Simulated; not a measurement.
# C3H7N: relaxing the atoms, batch in weak fields and harmonic vibrations

The task, for C3H7N: 6 runs in a chain (relaxing the atoms, batch in weak fields and harmonic vibrations).

Method: DFT B3LYP, Gaussian basis def2-svp, and further levels as typed in the inputs.

**1. The structure to begin with**

Bond lengths: C1–N2 1.285 Å, N2–C3 1.465 Å, C3–C4 1.518 Å, C1–H5 1.104 Å, C1–H6 1.102 Å, C3–H7 1.096 Å, C3–H8 1.096 Å, C4–H9 1.095 Å, C4–H10 1.095 Å, C4–H11 1.094 Å. Angles (14 of 16 angles, heavy atoms first): C1–N2–C3 113.2°, N2–C3–C4 108.5°, N2–C1–H5 123.6°, N2–C1–H6 119.8°, N2–C3–H7 110.6°, N2–C3–H8 110.6°, C4–C3–H7 109.3°, C4–C3–H8 109.3°, C3–C4–H9 110.9°, C3–C4–H10 110.9°, C3–C4–H11 110.5°, H5–C1–H6 116.6°, H7–C3–H8 108.7°, H9–C4–H10 107.7°.

Coordinates:

```xyz
11

C     0.9772    1.6988    0.4342
N     0.7661    0.6423   -0.2661
C    -0.3492   -0.1661    0.2328
C    -0.5037   -1.3795   -0.6669
H     0.3812    1.9727    1.3218
H     1.7914    2.3865    0.1558
H    -0.1549   -0.4994    1.2591
H    -1.2801    0.4130    0.2220
H    -0.7073   -1.0771   -1.6996
H     0.4100   -1.9830   -0.6698
H    -1.3305   -2.0084   -0.3231
```

**2. Relaxing the atoms: C3H7N**

The input, input.yaml:

```yaml
relax:
  f_tol: 0.001
  max_steps: 200
crystal:
  periodic: [false, false, false]
  atoms:
    - { symbol: C, position_ang: [0.97721, 1.69884, 0.4342] }
    - { symbol: "N", position_ang: [0.76607, 0.64233, -0.26613] }
    - { symbol: C, position_ang: [-0.34919, -0.16611, 0.23275] }
    - { symbol: C, position_ang: [-0.50374, -1.37946, -0.66694] }
    - { symbol: H, position_ang: [0.38117, 1.97267, 1.32179] }
    - { symbol: H, position_ang: [1.7914, 2.38654, 0.15576] }
    - { symbol: H, position_ang: [-0.15491, -0.49936, 1.25907] }
    - { symbol: H, position_ang: [-1.28015, 0.41297, 0.22198] }
    - { symbol: H, position_ang: [-0.70732, -1.07709, -1.69958] }
    - { symbol: H, position_ang: [0.41, -1.98299, -0.66979] }
    - { symbol: H, position_ang: [-1.33053, -2.00836, -0.32312] }
basis:
  gaussian: { orbitals: def2-svp }
hamiltonian:
  xc: { name: B3LYP }
```

Started as:

```console
$ dft run input.yaml --threads 4 --pin off --max-ram 6144MiB --backend cpu --events-out ev --progress --plain --runs-dir out
```

What it wrote:

```text
Warning: RAYON_NUM_THREADS=4 ignored (pool sized by the plan → 4); use --threads N
The last accepted step is kept in <dir> (removed where the run ends without a failure and the disk answers)
Engine: dft, x86_64-unknown-linux-gnu
Functional definition: B3LYP
  parameter a0 = 0.2
  parameter ax = 0.72
  parameter ac = 0.81
  exchange = (1 - a0 - ax)*slater_x + ax*b88_x + a0*exact_x
  correlation = (1 - ac)*vwn_rpa_c + ac*lyp_c
1046 factors; integrals over basis functions are off by at most 2.9e-4 eV
mean field evaluation 1: about -4704.0632 eV, gradient 5.2e1 eV
mean field evaluation 2: about -4699.0370 eV, gradient 6.9e1 eV
mean field evaluation 4: about -4710.9373 eV, gradient 3.3e0 eV
mean field evaluation 8: about -4710.9634 eV, gradient 4.4e-2 eV
mean field -4710.96345077 eV, -173.1247136102 hartree, gradient 1.1e-5 eV, S^2 0.000000; 0 other end points of the search recorded, 0 dependent functions left out
the calculation of the forces begins
reference -4710.96366436 eV, -173.1247214595 hartree; 16, 16 occupied and 75, 75 virtual orbitals, 1046 factors
relax step   1: F+E_penalty+E_count = -4710.96345077 eV  Δ(F+E_penalty+E_count) = +0.000e0 eV  max|allowed force component| = 1.527e0 eV/Å  Δτ_max = 0.0000 Å  (25 SCF iters, accepted)
these checks for a lower state are left out or cut short: starts, cluster_reference, orbital_swaps, neighbouring_geometries, increment
1046 factors; integrals over basis functions are off by at most 3.0e-4 eV
mean field evaluation 16: about -4710.9937 eV, gradient 2.7e0 eV
mean field -4711.02140407 eV, -173.1268433547 hartree, gradient 3.0e-5 eV, S^2 0.000000; 0 other end points of the search recorded, 0 dependent functions left out
the calculation of the forces begins
reference -4711.02161959 eV, -173.1268512747 hartree; 16, 16 occupied and 75, 75 virtual orbitals, 1046 factors
relax step   2: F+E_penalty+E_count = -4711.02140407 eV  Δ(F+E_penalty+E_count) = -5.795e-2 eV  max|allowed force component| = 3.960e-1 eV/Å  Δτ_max = 0.0512 Å  (24 SCF iters, accepted)
these checks for a lower state are left out or cut short: starts, cluster_reference, orbital_swaps, neighbouring_geometries, increment
1046 factors; integrals over basis functions are off by at most 3.1e-4 eV
mean field -4711.02873348 eV, -173.1271127055 hartree, gradient 2.7e-5 eV, S^2 0.000000; 0 other end points of the search recorded, 0 dependent functions left out
the calculation of the forces begins
reference -4711.02894899 eV, -173.1271206254 hartree; 16, 16 occupied and 75, 75 virtual orbitals, 1046 factors
relax step   3: F+E_penalty+E_count = -4711.02873348 eV  Δ(F+E_penalty+E_count) = -7.329e-3 eV  max|allowed force component| = 1.230e-1 eV/Å  Δτ_max = 0.0251 Å  (24 SCF iters, accepted)
[... from here on, the SCF cycles and remarks between the steps are left out ...]
relax step   4: F+E_penalty+E_count = -4711.02967511 eV  Δ(F+E_penalty+E_count) = -9.416e-4 eV  max|allowed force component| = 4.759e-2 eV/Å  Δτ_max = 0.0135 Å  (24 SCF iters, accepted)
relax step   5: F+E_penalty+E_count = -4711.02974502 eV  Δ(F+E_penalty+E_count) = -6.991e-5 eV  max|allowed force component| = 2.207e-2 eV/Å  Δτ_max = 0.0051 Å  (22 SCF iters, accepted)
relax step   6: F+E_penalty+E_count = -4711.02974500 eV  Δ(F+E_penalty+E_count) = +1.654e-8 eV  max|allowed force component| = 2.236e-2 eV/Å  Δτ_max = 0.0002 Å  (17 SCF iters, rejected (line search))
relax step   7: F+E_penalty+E_count = -4711.02974992 eV  Δ(F+E_penalty+E_count) = -4.899e-6 eV  max|allowed force component| = 2.088e-2 eV/Å  Δτ_max = 0.0001 Å  (18 SCF iters, accepted)
relax step   8: F+E_penalty+E_count = -4711.02978938 eV  Δ(F+E_penalty+E_count) = -3.946e-5 eV  max|allowed force component| = 2.099e-3 eV/Å  Δτ_max = 0.0018 Å  (19 SCF iters, accepted)
relax step   9: F+E_penalty+E_count = -4711.02979074 eV  Δ(F+E_penalty+E_count) = -1.362e-6 eV  max|allowed force component| = 1.010e-3 eV/Å  Δτ_max = 0.0007 Å  (18 SCF iters, accepted)
relax step  10: F+E_penalty+E_count = -4711.02979090 eV  Δ(F+E_penalty+E_count) = -1.629e-7 eV  max|allowed force component| = 8.163e-4 eV/Å  Δτ_max = 0.0002 Å  (18 SCF iters, accepted)
relax step  11: F+E_penalty+E_count = -4711.02979136 eV  Δ(F+E_penalty+E_count) = -4.601e-7 eV  max|allowed force component| = 1.158e-3 eV/Å  Δτ_max = 0.0008 Å  (18 SCF iters, accepted)
relax step  12: F+E_penalty+E_count = -4711.02980005 eV  Δ(F+E_penalty+E_count) = -8.684e-6 eV  max|allowed force component| = 1.355e-2 eV/Å  Δτ_max = 0.0111 Å  (26 SCF iters, accepted)
relax step  13: F+E_penalty+E_count = -4711.02983708 eV  Δ(F+E_penalty+E_count) = -3.704e-5 eV  max|allowed force component| = 3.003e-2 eV/Å  Δτ_max = 0.0168 Å  (24 SCF iters, accepted)
relax step  14: F+E_penalty+E_count = -4711.02998571 eV  Δ(F+E_penalty+E_count) = -1.486e-4 eV  max|allowed force component| = 6.091e-2 eV/Å  Δτ_max = 0.0334 Å  (26 SCF iters, accepted)
relax step  15: F+E_penalty+E_count = -4711.03044616 eV  Δ(F+E_penalty+E_count) = -4.604e-4 eV  max|allowed force component| = 1.050e-1 eV/Å  Δτ_max = 0.0438 Å  (25 SCF iters, accepted)
relax step  16: F+E_penalty+E_count = -4711.03133899 eV  Δ(F+E_penalty+E_count) = -8.928e-4 eV  max|allowed force component| = 1.762e-1 eV/Å  Δτ_max = 0.0422 Å  (24 SCF iters, accepted)
relax step  17: F+E_penalty+E_count = -4711.03105559 eV  Δ(F+E_penalty+E_count) = +2.834e-4 eV  max|allowed force component| = 8.340e-1 eV/Å  Δτ_max = 0.1951 Å  (28 SCF iters, rejected (line search))
relax step  18: F+E_penalty+E_count = -4711.03839320 eV  Δ(F+E_penalty+E_count) = -7.054e-3 eV  max|allowed force component| = 2.860e-1 eV/Å  Δτ_max = 0.0974 Å  (29 SCF iters, accepted)
relax step  19: F+E_penalty+E_count = -4711.04643312 eV  Δ(F+E_penalty+E_count) = -8.040e-3 eV  max|allowed force component| = 4.002e-1 eV/Å  Δτ_max = 0.0957 Å  (28 SCF iters, accepted)
relax step  20: F+E_penalty+E_count = -4711.05811181 eV  Δ(F+E_penalty+E_count) = -1.168e-2 eV  max|allowed force component| = 4.742e-1 eV/Å  Δτ_max = 0.1465 Å  (28 SCF iters, accepted)
relax step  21: F+E_penalty+E_count = -4711.03517937 eV  Δ(F+E_penalty+E_count) = +2.293e-2 eV  max|allowed force component| = 1.328e0 eV/Å  Δτ_max = 0.1918 Å  (28 SCF iters, rejected (line search))
relax step  22: F+E_penalty+E_count = -4711.07889457 eV  Δ(F+E_penalty+E_count) = -2.078e-2 eV  max|allowed force component| = 2.828e-1 eV/Å  Δτ_max = 0.0959 Å  (28 SCF iters, accepted)
relax step  23: F+E_penalty+E_count = -4711.09433154 eV  Δ(F+E_penalty+E_count) = -1.544e-2 eV  max|allowed force component| = 2.373e-1 eV/Å  Δτ_max = 0.1000 Å  (28 SCF iters, accepted)
relax step  24: F+E_penalty+E_count = -4711.11060302 eV  Δ(F+E_penalty+E_count) = -1.627e-2 eV  max|allowed force component| = 1.560e-1 eV/Å  Δτ_max = 0.1500 Å  (28 SCF iters, accepted)
relax step  25: F+E_penalty+E_count = -4711.11791361 eV  Δ(F+E_penalty+E_count) = -7.311e-3 eV  max|allowed force component| = 1.557e-1 eV/Å  Δτ_max = 0.2000 Å  (29 SCF iters, accepted)
relax step  26: F+E_penalty+E_count = -4711.11858038 eV  Δ(F+E_penalty+E_count) = -6.668e-4 eV  max|allowed force component| = 7.401e-2 eV/Å  Δτ_max = 0.0223 Å  (25 SCF iters, accepted)
relax step  27: F+E_penalty+E_count = -4711.11826065 eV  Δ(F+E_penalty+E_count) = +3.197e-4 eV  max|allowed force component| = 1.290e-1 eV/Å  Δτ_max = 0.0159 Å  (25 SCF iters, rejected (line search))
relax step  28: F+E_penalty+E_count = -4711.11930927 eV  Δ(F+E_penalty+E_count) = -7.289e-4 eV  max|allowed force component| = 2.926e-2 eV/Å  Δτ_max = 0.0078 Å  (25 SCF iters, accepted)
relax step  29: F+E_penalty+E_count = -4711.11939161 eV  Δ(F+E_penalty+E_count) = -8.234e-5 eV  max|allowed force component| = 2.515e-2 eV/Å  Δτ_max = 0.0054 Å  (22 SCF iters, accepted)
relax step  30: F+E_penalty+E_count = -4711.11942170 eV  Δ(F+E_penalty+E_count) = -3.010e-5 eV  max|allowed force component| = 1.636e-2 eV/Å  Δτ_max = 0.0064 Å  (24 SCF iters, accepted)
relax step  31: F+E_penalty+E_count = -4711.11944416 eV  Δ(F+E_penalty+E_count) = -2.246e-5 eV  max|allowed force component| = 7.850e-3 eV/Å  Δτ_max = 0.0028 Å  (20 SCF iters, accepted)
relax step  32: F+E_penalty+E_count = -4711.11945212 eV  Δ(F+E_penalty+E_count) = -7.962e-6 eV  max|allowed force component| = 2.200e-3 eV/Å  Δτ_max = 0.0011 Å  (19 SCF iters, accepted)
relax step  33: F+E_penalty+E_count = -4711.11945669 eV  Δ(F+E_penalty+E_count) = -4.567e-6 eV  max|allowed force component| = 2.401e-3 eV/Å  Δτ_max = 0.0020 Å  (18 SCF iters, accepted)
relax step  34: F+E_penalty+E_count = -4711.11945802 eV  Δ(F+E_penalty+E_count) = -1.330e-6 eV  max|allowed force component| = 1.804e-3 eV/Å  Δτ_max = 0.0013 Å  (18 SCF iters, accepted)
these checks for a lower state are left out or cut short: starts, cluster_reference, orbital_swaps, neighbouring_geometries, increment
1046 factors; integrals over basis functions are off by at most 4.1e-4 eV
mean field evaluation 192: about -4711.1195 eV, gradient 1.6e-2 eV
mean field -4711.11945817 eV, -173.1304467763 hartree, gradient 1.2e-5 eV, S^2 0.000000; 0 other end points of the search recorded, 0 dependent functions left out
the calculation of the forces begins
reference -4711.11967371 eV, -173.1304546973 hartree; 16, 16 occupied and 75, 75 virtual orbitals, 1046 factors
relax step  35: F+E_penalty+E_count = -4711.11945817 eV  Δ(F+E_penalty+E_count) = -1.530e-7 eV  max|allowed force component| = 8.473e-4 eV/Å  Δτ_max = 0.0004 Å  (18 SCF iters, accepted)
1046 factors; integrals over basis functions are off by at most 4.1e-4 eV
mean field -4711.11945817 eV, -173.1304467763 hartree, gradient 1.2e-5 eV, S^2 0.000000; 1 other end points of the search recorded, 0 dependent functions left out
the calculation of the forces begins
reference -4711.11967371 eV, -173.1304546973 hartree; 16, 16 occupied and 75, 75 virtual orbitals, 1046 factors
Total energy: -4711.11967371 eV, -173.1304546973 hartree
Atom 0 at     0.918895     1.696807     0.298055 Å, force    -0.000017    -0.000658    -0.000847 eV/Å
Atom 1 at     0.972719     0.433882     0.275589 Å, force    -0.000250     0.000329     0.000787 eV/Å
Atom 2 at    -0.247888    -0.323324     0.476767 Å, force     0.000166     0.000018    -0.000342 eV/Å
Atom 3 at    -0.506888    -1.263646    -0.700169 Å, force     0.000014    -0.000099    -0.000047 eV/Å
Atom 4 at    -0.017973     2.268598     0.470481 Å, force     0.000162     0.000177     0.000505 eV/Å
Atom 5 at     1.835249     2.286608     0.143210 Å, force    -0.000018     0.000196     0.000042 eV/Å
Atom 6 at    -0.111415    -0.926259     1.392643 Å, force     0.000088     0.000192    -0.000043 eV/Å
Atom 7 at    -1.128159     0.334263     0.647159 Å, force    -0.000018    -0.000066    -0.000044 eV/Å
Atom 8 at    -0.683489    -0.694615    -1.626984 Å, force    -0.000001    -0.000014     0.000010 eV/Å
Atom 9 at     0.360333    -1.920713    -0.867510 Å, force    -0.000030    -0.000007     0.000009 eV/Å
Atom 10 at    -1.391373    -1.891624    -0.509250 Å, force    -0.000097    -0.000068    -0.000029 eV/Å
Dipole moment:    -0.235450     0.122172     0.036596 e Å
```

Run time: 21 s. Hardware: 4 threads of Intel Xeon 6975P-C (Granite Rapids), shared host; peak memory 0.19 GiB.

The steps of the relaxation:

```csv
step,E - E(step 1) (eV),largest force component (eV/Å)
1,0.0000,1.5271
2,-0.0580,0.3960
3,-0.0653,0.1230
4,-0.0662,0.0476
5,-0.0663,0.0221
6,-0.0663,0.0224
7,-0.0663,0.0209
8,-0.0663,0.0021
9,-0.0663,0.0010
10,-0.0663,0.0008
11,-0.0663,0.0012
12,-0.0663,0.0135
13,-0.0664,0.0300
14,-0.0665,0.0609
15,-0.0670,0.1050
16,-0.0679,0.1762
17,-0.0676,0.8340
18,-0.0749,0.2860
19,-0.0830,0.4002
20,-0.0947,0.4742
21,-0.0717,1.3277
22,-0.1154,0.2828
23,-0.1309,0.2373
24,-0.1472,0.1560
25,-0.1545,0.1557
26,-0.1551,0.0740
27,-0.1548,0.1290
28,-0.1559,0.0293
29,-0.1559,0.0251
30,-0.1560,0.0164
31,-0.1560,0.0078
32,-0.1560,0.0022
33,-0.1560,0.0024
34,-0.1560,0.0018
35,-0.1560,0.0008
```

Step 1 is the start. Steps 6, 17, 21, 27 were tried and not accepted.

Before: Bond lengths: C1–N2 1.285 Å, N2–C3 1.465 Å, C3–C4 1.518 Å, C1–H5 1.104 Å, C1–H6 1.102 Å, C3–H7 1.096 Å, C3–H8 1.096 Å, C4–H9 1.095 Å, C4–H10 1.095 Å, C4–H11 1.094 Å. Angles (14 of 16 angles, heavy atoms first): C1–N2–C3 113.2°, N2–C3–C4 108.5°, N2–C1–H5 123.6°, N2–C1–H6 119.8°, N2–C3–H7 110.6°, N2–C3–H8 110.6°, C4–C3–H7 109.3°, C4–C3–H8 109.3°, C3–C4–H9 110.9°, C3–C4–H10 110.9°, C3–C4–H11 110.5°, H5–C1–H6 116.6°, H7–C3–H8 108.7°, H9–C4–H10 107.7°.

After: Bond lengths: C1–N2 1.264 Å, N2–C3 1.450 Å, C3–C4 1.529 Å, C1–H5 1.111 Å, C1–H6 1.101 Å, C3–H7 1.105 Å, C3–H8 1.112 Å, C4–H9 1.102 Å, C4–H10 1.101 Å, C4–H11 1.101 Å. Angles (14 of 16 angles, heavy atoms first): C1–N2–C3 118.9°, N2–C3–C4 110.9°, N2–C1–H5 123.6°, N2–C1–H6 119.8°, N2–C3–H7 107.2°, N2–C3–H8 112.3°, C4–C3–H7 108.9°, C4–C3–H8 110.3°, C3–C4–H9 110.9°, C3–C4–H10 110.5°, C3–C4–H11 110.7°, H5–C1–H6 116.6°, H7–C3–H8 107.1°, H9–C4–H10 107.9°.

**3. Batch in weak fields**

It takes final geometries of earlier steps.

The input, input.yaml:

```yaml
hamiltonian:
  xc: { name: B3LYP }
batch:
  members: [f0p.yaml, f0m.yaml, f1p.yaml, f1m.yaml, f2p.yaml, f2m.yaml]
output:
  forces: true
scf:
  lower_state_search: "off"
# f0m.yaml, one of 6 members:
crystal:
  periodic: [false, false, false]
  atoms:
    - { symbol: C, position_ang: [0.91889519, 1.69680742, 0.29805467] }
    - { symbol: "N", position_ang: [0.97271893, 0.43388231, 0.27558861] }
    - { symbol: C, position_ang: [-0.24788848, -0.32332358, 0.47676674] }
    - { symbol: C, position_ang: [-0.50688797, -1.26364614, -0.70016862] }
    - { symbol: H, position_ang: [-0.01797269, 2.26859832, 0.47048118] }
    - { symbol: H, position_ang: [1.83524878, 2.28660846, 0.14320986] }
    - { symbol: H, position_ang: [-0.11141525, -0.92625857, 1.39264297] }
    - { symbol: H, position_ang: [-1.128159, 0.3342634, 0.64715888] }
    - { symbol: H, position_ang: [-0.6834889, -0.69461491, -1.62698358] }
    - { symbol: H, position_ang: [0.36033282, -1.920713, -0.86751045] }
    - { symbol: H, position_ang: [-1.39137343, -1.8916237, -0.50925026] }
basis:
  gaussian:
    orbitals: def2-svp
    point_charges:
      - { charge: 2.500062, position_ang: [60.000001, -2.0e-06, -1.0e-06] }
      - { charge: -2.500062, position_ang: [-59.999999, -2.0e-06, -1.0e-06] }
```

What it wrote, cut to the lines that bear on the results:

```text
Warning: RAYON_NUM_THREADS=4 ignored (pool sized by the plan → 4); use --threads N
[...]
[... 1 set-up line as earlier in the session ...]
[...]
Member 1: Total energy: -4711.12444686 eV, -173.1306301072 hartree
Member 1: Atom 0 at     0.918895     1.696807     0.298055 Å, force    -0.009256     0.000292     0.000948 eV/Å
Member 1: Atom 1 at     0.972719     0.433882     0.275589 Å, force     0.010206     0.000562     0.000845 eV/Å
Member 1: Atom 2 at    -0.247888    -0.323324     0.476767 Å, force    -0.008314     0.000345    -0.000641 eV/Å
Member 1: Atom 3 at    -0.506888    -1.263646    -0.700169 Å, force    -0.001300    -0.000148    -0.000051 eV/Å
Member 1: Atom 4 at    -0.017973     2.268598     0.470481 Å, force     0.003230     0.000052    -0.000515 eV/Å
Member 1: Atom 5 at     1.835249     2.286608     0.143210 Å, force     0.001659     0.001632    -0.000526 eV/Å
[...]
Member 5: Atom 3 at    -0.506888    -1.263646    -0.700169 Å, force    -0.000221     0.000499    -0.001530 eV/Å
Member 5: Atom 4 at    -0.017973     2.268598     0.470481 Å, force    -0.000906     0.000555    -0.001654 eV/Å
Member 5: Atom 5 at     1.835249     2.286608     0.143210 Å, force    -0.000526     0.000100    -0.001733 eV/Å
Member 5: Atom 6 at    -0.111415    -0.926259     1.392643 Å, force     0.000996    -0.001124     0.001841 eV/Å
Member 5: Atom 7 at    -1.128159     0.334263     0.647159 Å, force    -0.001200     0.001024     0.000101 eV/Å
Member 5: Atom 8 at    -0.683489    -0.694615    -1.626984 Å, force     0.000524    -0.001753     0.002061 eV/Å
Member 5: Atom 9 at     0.360333    -1.920713    -0.867510 Å, force    -0.000715     0.000641    -0.000522 eV/Å
Member 5: Atom 10 at    -1.391373    -1.891624    -0.509250 Å, force    -0.000415     0.000135    -0.000640 eV/Å
Member 5: Dipole moment:    -0.235266     0.121799     0.030090 e Å
Member 5: Checks for a lower state left out: stability, starts, cluster_reference, orbital_swaps, neighbouring_geometries, increment
```

It took 2.5 s on 4 threads of Intel Xeon 6975P-C (Granite Rapids), shared host; peak memory 0.36 GiB.

**4. Harmonic vibrations**

It takes the final geometry of step 3.

input.yaml, as its differences from that of step 3:

```diff
@@ -1,10 +1 @@
-hamiltonian:
-  xc: { name: B3LYP }
-batch:
-  members: [f0p.yaml, f0m.yaml, f1p.yaml, f1m.yaml, f2p.yaml, f2m.yaml]
-output:
-  forces: true
-scf:
-  lower_state_search: "off"
-# f0m.yaml, one of 6 members:
 crystal:
@@ -24,6 +15,5 @@
 basis:
-  gaussian:
-    orbitals: def2-svp
-    point_charges:
-      - { charge: 2.500062, position_ang: [60.000001, -2.0e-06, -1.0e-06] }
-      - { charge: -2.500062, position_ang: [-59.999999, -2.0e-06, -1.0e-06] }
+  gaussian: { orbitals: def2-svp }
+hamiltonian:
+  xc: { name: B3LYP }
+phonons: {}
```

Started as:

```console
$ dft run input.yaml --threads 4 --pin off --max-ram 6144MiB --backend cpu --events-out ev --progress --plain --runs-dir out
```

What it wrote, cut to the lines that bear on the results:

```text
Warning: RAYON_NUM_THREADS=4 ignored (pool sized by the plan → 4); use --threads N
[...]
[... 1 set-up line as earlier in the session ...]
[...]
1045 factors; integrals over basis functions are off by at most 2.9e-4 eV
[...]
mean field -4711.11942926 eV, -173.1304457138 hartree, gradient 2.4e-5 eV, S^2 0.000000; 0 other end points of the search recorded, 0 dependent functions left out
[...]
reference -4711.11964582 eV, -173.1304536722 hartree; 16, 16 occupied and 75, 75 virtual orbitals, 1045 factors
[...]
1045 factors; integrals over basis functions are off by at most 2.9e-4 eV
[...]
mean field -4711.11924344 eV, -173.1304388851 hartree, gradient 7.8e-7 eV, S^2 0.000000; 0 other end points of the search recorded, 0 dependent functions left out
[...]
reference -4711.11946008 eV, -173.1304468463 hartree; 16, 16 occupied and 75, 75 virtual orbitals, 1045 factors
[...]
1045 factors; integrals over basis functions are off by at most 2.9e-4 eV
[...]
1045 factors; integrals over basis functions are off by at most 2.9e-4 eV
mean field -4711.11935193 eV, -173.1304428722 hartree, gradient 9.9e-7 eV, S^2 0.000000; 0 other end points of the search recorded, 0 dependent functions left out
[...]
reference -4711.11956847 eV, -173.1304508298 hartree; 16, 16 occupied and 75, 75 virtual orbitals, 1045 factors
[...]
1045 factors; integrals over basis functions are off by at most 2.9e-4 eV
mean field -4711.11935137 eV, -173.1304428513 hartree, gradient 2.2e-6 eV, S^2 0.000000; 0 other end points of the search recorded, 0 dependent functions left out
[...]
reference -4711.11956795 eV, -173.1304508105 hartree; 16, 16 occupied and 75, 75 virtual orbitals, 1045 factors
[...]
1045 factors; integrals over basis functions are off by at most 2.9e-4 eV
mean field -4711.11938755 eV, -173.1304441810 hartree, gradient 1.4e-6 eV, S^2 0.000000; 0 other end points of the search recorded, 0 dependent functions left out
[...]
reference -4711.11960411 eV, -173.1304521396 hartree; 16, 16 occupied and 75, 75 virtual orbitals, 1045 factors
```

(Continued in part 2 of 2.)
